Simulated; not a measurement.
## What each level of theory costs: C3H4O3, SMILES O=C1OCCO1, on Neoverse N1 cores, threads left to the program

All times were clocked for whole runs of the program, start-up included, one run at a time with no other job on the machine: an Arm Neoverse N1 node (56 of its 64 cores, memory capped at 64 GiB); an Intel Xeon 6975P-C node (Granite Rapids, 96 cores, 192 hardware threads, 360 GiB); a node with eight NVIDIA H100 80GB cards and 96 AMD EPYC 7R13 cores; a node with four NVIDIA GB300 Max-Q cards and 144 Grace (Neoverse V2) cores; a node with four NVIDIA GB200 cards and 144 Grace (Neoverse V2) cores. Times and memory are rounded to two significant figures, and ratios are formed from the unrounded values. A row is a single run, so small differences between rows aren't established. System services beside the runs took up to 5 cores (rounded up). Runs with a thread on every core shared the cores with them. Precision is the program's default, which works at lower precision where that pays. Card memory is the largest of readings taken every 0.4 s, so short peaks can be missed, and it isn't given for runs under about 3 s. It shows what a run took, which needn't be the least that it can run in: the program holds more work at once where threads and free memory allow. The program fits or factors the two-electron integrals of a Gaussian basis by default.

The first rung is HF.

Commands are shown without the flags for output files and display.

| Item | Value |
| --- | --- |
| atoms | 10 |
| electrons | 46 |
| basis | aug-cc-pvdz |
| basis functions | 174 |

The input file:

```yaml
crystal:
  periodic: [false, false, false]
  atoms:
    - { symbol: O, position_ang: [2.6900, -0.1300, -0.0200] }
    - { symbol: C, position_ang: [1.4700, -0.0700, -0.0100] }
    - { symbol: O, position_ang: [0.6500, -1.0800, 0.4100] }
    - { symbol: C, position_ang: [-0.6600, -0.7100, 0.0300] }
    - { symbol: C, position_ang: [-0.5900, 0.7800, -0.0200] }
    - { symbol: O, position_ang: [0.7500, 1.0100, -0.4200] }
    - { symbol: H, position_ang: [-1.4000, -1.0700, 0.7600] }
    - { symbol: H, position_ang: [-0.8800, -1.1600, -0.9500] }
    - { symbol: H, position_ang: [-1.2900, 1.2100, -0.7400] }
    - { symbol: H, position_ang: [-0.7500, 1.2400, 0.9600] }
basis:
  gaussian: { orbitals: aug-cc-pvdz }
hamiltonian: { xc: hf }
```

Command for every rung:

```bash
taskset -c 8-63 dft run input.yaml --backend cpu --max-ram 64GiB
```

Lines that stand in the other rungs' inputs in place of, or beside, those above:

```yaml
# PBE
hamiltonian: { xc: pbe }
# r2SCAN
hamiltonian: { xc: r2scan }
# PBE0
hamiltonian: { xc: pbe0 }
# wB97M-V
hamiltonian: { xc: { name: wB97M-V } }
# MP2
correlation: { method: mp2 }
# (no hamiltonian line)
# RPA on PBE0
hamiltonian: { xc: pbe0 }
correlation: { method: rpa }
# CCSD(T)
correlation: { method: ccsd_t }
# (no hamiltonian line)
```

| level | wall time | stage clocks | of them integrals and mean field | outside them | SCF iterations | threads | host memory (GiB) |
| --- | --- | --- | --- | --- | --- | --- | --- |
| HF | 0.46 s | 0.39 s |  | 0.073 s | 13 | 56 | 0.37 |
| PBE0 | 0.77 s | 0.67 s |  | 0.095 s | 16 | 56 | 0.47 |
| PBE | 0.77 s | 0.68 s |  | 0.093 s | 19 | 56 | 0.40 |
| MP2 | 0.90 s | 0.82 s | 0.78 s | 0.081 s | 14 | 56 | 0.56 |
| r2SCAN | 1.3 s | 1.2 s |  | 0.10 s | 19 | 56 | 0.49 |
| wB97M-V | 2.1 s | 1.9 s |  | 0.14 s | 18 | 56 | 0.76 |
| CCSD(T) | 9.1 s | 8.7 s | 0.96 s | 0.40 s | 22 | 56 | 2.4 |

The stage clocks are the program's own, summed: integrals and mean field (with any wait for a card to open) and correlated steps. Outside them lie the rest of start-up, exit and work without a clock of its own.

SCF iterations count the mean-field evaluations that the program logged over all starts and steps, those after a first convergence included. Functionals ending in -V hold the non-local VV10 term, a sum over pairs of grid points whose cost follows the grid and not the basis. Correlated methods freeze the cores.

«workers unbound»: the program didn't bind its workers to cores in this run.

The correlated rungs form their own integrals and mean field, which can cost more than the first rung's, so the added time isn't the cost of correlation alone.

Of the 9.1 s of CCSD(T), the CCSD cycles take 3.6 s and (T) 3.5 s.

The first rung takes only 0.46 s, 0.39 s of it on the stage clocks, in a single run. That is too short to divide by, since fixed costs and noise weigh heavily on it, so no ratios to it are given. The cost of one level against another in a larger system can differ much from what these times suggest.

The same inputs on other machines (Xeon 6975P-C cores, threads left to the program: dft run input.yaml --backend cpu; 1 × H100: dft run input.yaml --backend cuda --devices 1; 1 × GB300: dft run input.yaml --backend cuda --devices 1; 1 × GB200: dft run input.yaml --backend cuda --devices 1). Wall time, with the stage clocks in brackets, then large parts of it, card memory and remarks from the log (those on the input that the first machine's log also gives are left out):

```csv
level,Xeon 6975P-C cores,1 × H100,1 × GB300,1 × GB200
CCSD(T),,2.4 s (1.2 s; mean field 0.72 s),2.9 s (2.1 s; mean field 1.6 s),2.6 s (1.9 s; mean field 1.5 s)
HF,0.29 s (0.25 s; workers unbound),1.5 s (0.55 s),1.7 s (1.1 s),1.7 s (1.0 s)
MP2,0.65 s (0.58 s; mean field 0.55 s; workers unbound),1.6 s (0.63 s; mean field 0.61 s),1.9 s (1.3 s; mean field 1.3 s),1.8 s (1.2 s; mean field 1.2 s)
PBE,0.38 s (0.32 s; workers unbound),1.8 s (0.70 s),2.6 s (2.0 s),2.3 s (1.7 s)
PBE0,0.42 s (0.35 s; workers unbound),1.7 s (0.73 s),2.4 s (1.7 s),2.0 s (1.4 s)
RPA on PBE0,,2.2 s (1.2 s; mean field 0.96 s),3.1 s (2.4 s; mean field 2.2 s; 4.3 GiB),2.8 s (2.1 s; mean field 2.0 s)
r2SCAN,0.55 s (0.48 s; workers unbound),1.8 s (0.76 s),2.9 s (2.2 s),2.1 s (1.5 s)
wB97M-V,,2.2 s (1.1 s),4.3 s (3.6 s; 2.7 GiB),2.8 s (2.2 s)
```

On some of these machines the first rung is short, so ratios to it would be rough, and on cards its stage clocks hold the wait for the card to open.

Q: How long does RPA on PBE0 take on Neoverse N1 cores, threads left to the program?

A: 1.6 s, against 0.46 s for the first rung, in 19 SCF iterations against 13; peak host memory 0.68 GiB. Of the wall time 1.5 s is on the stage clocks and 0.11 s outside. On the stage clocks alone it is 1.5 s against 0.39 s. Integrals and mean field take 1.2 s, the correlated steps 0.32 s.
